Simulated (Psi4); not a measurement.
# r2SCAN/cc-pVQZ (density fitting, sweep point 6) run of [AlH4]− (SMILES [AlH4-])

Aim: the vertical ionisation energy of [AlH4]− at r2SCAN/cc-pVQZ (density fitting, sweep point 6), from 2 runs. 

The calculation is run with Psi4 1.11.

## Step 1: The molecule

[AlH4]−: 5 atoms, total charge -1, spin state singlet. As SMILES, `[AlH4-]`. The shape comes from GFN2-xTB, which is rough for such elements, and wasn't checked as a minimum.

Bond lengths: Al1–H2 1.628 Å, Al1–H3 1.628 Å, Al1–H4 1.628 Å, Al1–H5 1.627 Å. Angles: H2–Al1–H3 109.4°, H2–Al1–H4 109.5°, H2–Al1–H5 109.4°, H3–Al1–H4 109.5°, H3–Al1–H5 109.4°, H4–Al1–H5 109.6°.

## Step 2: A single-point energy at r2SCAN/cc-pVQZ (density fitting, sweep point 6)

run.py reads:

```python
import psi4

psi4.set_memory('1600 MB')
psi4.set_num_threads(1)
psi4.core.set_output_file('alh4.out', False)

m = psi4.geometry("""
-1 1
Al    -0.000020     0.000060    -0.001080
H      1.443510    -0.504270     0.556410
H     -1.182970    -0.604500     0.939130
H     -0.203840    -0.517130    -1.530710
H     -0.056670     1.625850     0.036250
symmetry c1
""")

psi4.set_options({
    'basis': 'cc-pVQZ',
    'reference': 'rks',
    'puream': True,
    'scf_type': 'df',
    'dft_radial_points': 99,
    'dft_spherical_points': 590,
})

energy_value, wavefunction = psi4.energy("r2scan", return_wfn=True)
print('E =', round(energy_value, 9))
```

Started as:

```
$ python run.py
```

alh4.out, cut to the lines that bear on the results:

```text
[...]
  Running in c1 symmetry.
[...]
  Nuclear repulsion =   18.102884358391940
[...]
  Multiplicity = 1
[...]
  Nalpha       = 9
  Nbeta        = 9
[...]
    Number of basis functions: 179
[...]
   @DF-RKS iter   1:  -244.71842660125597   -4.04253e-01   1.83758e-03 DIIS/ADIIS
[...]
   @DF-RKS iter   7:  -244.82515730837233   -9.41239e-09   9.52269e-08 DIIS
[...]
    Orbital Energies [Eh]
    ---------------------
    Doubly Occupied:
       1A    -55.497842     2A     -3.806809     3A     -2.344088
       4A     -2.344084     5A     -2.344077     6A     -0.174784
       7A     -0.051792     8A     -0.051629     9A     -0.051539
[...]
  @DF-RKS Final Energy:  -244.82515730837233
   => Energetics <=
    Nuclear Repulsion Energy =             18.1028843583919397
    One-Electron Energy =                -379.5542200715503895
    Two-Electron Energy =                 136.8869511506146921
    DFT Exchange-Correlation Energy =     -20.2607727458285503
    Empirical Dispersion Energy =           0.0000000000000000
    VV10 Nonlocal Energy =                  0.0000000000000000
    Total Energy =                       -244.8251573083723258
[...]
 Multipole Moments:
 ------------------------------------------------------------------------------------
     Multipole            Electronic (a.u.)      Nuclear  (a.u.)        Total (a.u.)
 ------------------------------------------------------------------------------------
 L = 1.  Multiply by 2.5417464519 to convert [e a0] to [Debye]
 Dipole X            :         -0.0001744            0.0000930           -0.0000814
 Dipole Y            :          0.0006217           -0.0002453            0.0003764
 Dipole Z            :         -0.0081355            0.0045670           -0.0035685
 Magnitude           :                                                    0.0035892
[...]
```

Standard output:

```text
E = -244.825157308
```

Wall time 31 s (1 thread of Intel Xeon Platinum 8488C (Sapphire Rapids), shared host); peak memory 1.4 GiB.

## Step 3: Doublet neutral AlH4 at the same level

run.py reads:

```python
import psi4

psi4.set_memory(1600000000)
psi4.set_num_threads(1)
psi4.core.set_output_file('run.log', False)

geom = psi4.geometry("""
0 2
Al    -0.000020     0.000060    -0.001080
H      1.443510    -0.504270     0.556410
H     -1.182970    -0.604500     0.939130
H     -0.203840    -0.517130    -1.530710
H     -0.056670     1.625850     0.036250
symmetry c1
""")

options = {'basis': 'cc-pVQZ', 'reference': 'uks', 'puream': True, 'scf_type': 'df', 'dft_radial_points': 99, 'dft_spherical_points': 590, 'maxiter': 150}
psi4.set_options(options)

energy_value, wavefunction = psi4.energy("r2scan", molecule=geom, return_wfn=True)
print('E =', round(energy_value, 9))
```

Started as:

```
$ python run.py
```

run.log, cut to the lines that bear on the results:

```text
[...]
  Running in c1 symmetry.
[...]
  Nuclear repulsion =   18.102884358391940
[...]
  Multiplicity = 2
[...]
  Nalpha       = 9
  Nbeta        = 8
[...]
    Number of basis functions: 179
[...]
   @DF-UKS iter   1:  -244.61250425862880   -2.98331e-01   1.32068e-03 DIIS/ADIIS
[...]
   @DF-UKS iter  18:  -244.66815555233015   -3.85710e-07   6.62342e-07 DIIS
[...]
   @S^2 Observed:                7.656703372E-01
[...]
    Orbital Energies [Eh]
    ---------------------
    Alpha Occupied:
       1A    -55.759005     2A     -4.066829     3A     -2.607703
       4A     -2.602757     5A     -2.602753     6A     -0.432403
       7A     -0.315360     8A     -0.308229     9A     -0.308147
    Alpha Virtual:
      10A      0.019676    11A      0.021016    12A      0.021121
      13A      0.051658    14A      0.088387    15A      0.097446
      16A      0.103048    17A      0.107635    18A      0.107668
      19A      0.129741    20A      0.252151    21A      0.252182
      22A      0.253103    23A      0.317615    24A      0.322585
      25A      0.322693    26A      0.367749    27A      0.390156
[...]
  @DF-UKS Final Energy:  -244.66815555233015
   => Energetics <=
    Nuclear Repulsion Energy =             18.1028843583919397
    One-Electron Energy =                -375.1551274122527957
    Two-Electron Energy =                 132.3838942971531765
    DFT Exchange-Correlation Energy =     -19.9998067956224368
    Empirical Dispersion Energy =           0.0000000000000000
    VV10 Nonlocal Energy =                  0.0000000000000000
    Total Energy =                       -244.6681555523301483
[...]
 Multipole Moments:
 ------------------------------------------------------------------------------------
     Multipole            Electronic (a.u.)      Nuclear  (a.u.)        Total (a.u.)
 ------------------------------------------------------------------------------------
 L = 1.  Multiply by 2.5417464519 to convert [e a0] to [Debye]
 Dipole X            :          0.0018274            0.0000930            0.0019204
 Dipole Y            :         -0.0018915           -0.0002453           -0.0021368
 Dipole Z            :         -0.0020674            0.0045670            0.0024997
 Magnitude           :                                                    0.0038082
[...]
```

On the terminal:

```text
E = -244.668155552
```

Run time: 1.8 min. Hardware: 1 thread of Intel Xeon Platinum 8488C (Sapphire Rapids), shared host; peak memory 1.4 GiB.

## Step 4: Outcome

At r2SCAN/cc-pVQZ (density fitting, sweep point 6):

| quantity | value |
| --- | --- |
| singlet [AlH4]−: total energy | -244.82516 Eh |
| singlet [AlH4]−: HOMO energy | -1.40 eV |
| singlet [AlH4]−: LUMO energy | 5.51 eV |
| singlet [AlH4]−: HOMO–LUMO gap (to an unbound level, set by the basis) | 6.91 eV |
| doublet neutral AlH4: total energy | -244.66816 Eh |
| doublet neutral AlH4: dipole moment | 0.01 D |
| doublet neutral AlH4: HOMO energy (highest over α and β) | -7.48 eV |
| doublet neutral AlH4: LUMO energy (lowest over α and β) | -7.20 eV |
| doublet neutral AlH4: ⟨S²⟩ | 0.766 |
| vertical detachment energy (to the doublet neutral) | 4.272 eV |

In words: The vertical ionisation energy comes to 4.27 eV (99 kcal/mol). −ε(HOMO) before ionisation, 1.40 eV, is 2.87 eV below this ionisation energy.
